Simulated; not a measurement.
A run for the program: R-r2SCAN/def2-TZVPP on CH5N (SMILES CN), a point of a torsion scan.

Input:
```yaml
crystal:
  periodic: [false, false, false]
  atoms:
    - {symbol: C, position_ang: [-0.57555799, 0.05885936, -0.03300793]}
    - {symbol: N, position_ang: [0.87080650, -0.09566723, -0.06932121]}
    - {symbol: H, position_ang: [-1.11312520, -0.60675490, -0.72033208]}
    - {symbol: H, position_ang: [-0.84491211, 1.08931374, -0.25096298]}
    - {symbol: H, position_ang: [-0.91876097, -0.17620941, 0.97779372]}
    - {symbol: H, position_ang: [1.28861549, 0.51691445, -0.75848349]}
    - {symbol: H, position_ang: [1.13266010, -1.05111379, -0.27638167]}
basis:
  gaussian:
    orbitals: def2-TZVPP
hamiltonian:
  xc: {name: r2SCAN}
scf: {lower_state_search: off}
```

It printed:

```
WARN dft: RAYON_NUM_THREADS=1 ignored (pool sized by the plan → 1); use --threads N
Functional definition: r2SCAN
these checks for a lower state are left out or cut short: stability, starts, cluster_reference, orbital_swaps, neighbouring_geometries, increment
integrals: 0.03 GiB planned
630 factors; their error is unknown
mean field: 0.35 GiB planned
mean field evaluation 1: about -2599.3178 eV, gradient 6.4e1 eV
mean field evaluation 2: about -2588.8420 eV, gradient 9.1e1 eV
mean field evaluation 4: about -2607.7329 eV, gradient 4.7e0 eV
mean field evaluation 8: about -2607.7807 eV, gradient 2.2e-2 eV
mean field evaluation 16: about -2607.7645 eV, gradient 3.1e-5 eV
mean field -2607.76453506 eV, -95.8335790572 hartree, gradient 2.2e-6 eV, S^2 0.000000; 0 other end points of the search recorded, 0 dependent functions left out
reference -2607.76454415 eV, -95.8335793911 hartree; 9, 9 occupied and 123, 123 virtual orbitals, 630 factors
Total energy: -2607.76454415 eV, -95.8335793911 hartree
Checks for a lower state left out: stability, starts, cluster_reference, orbital_swaps, neighbouring_geometries, increment
```

The run converged.

Cost: about 3 core-seconds (a rough figure).
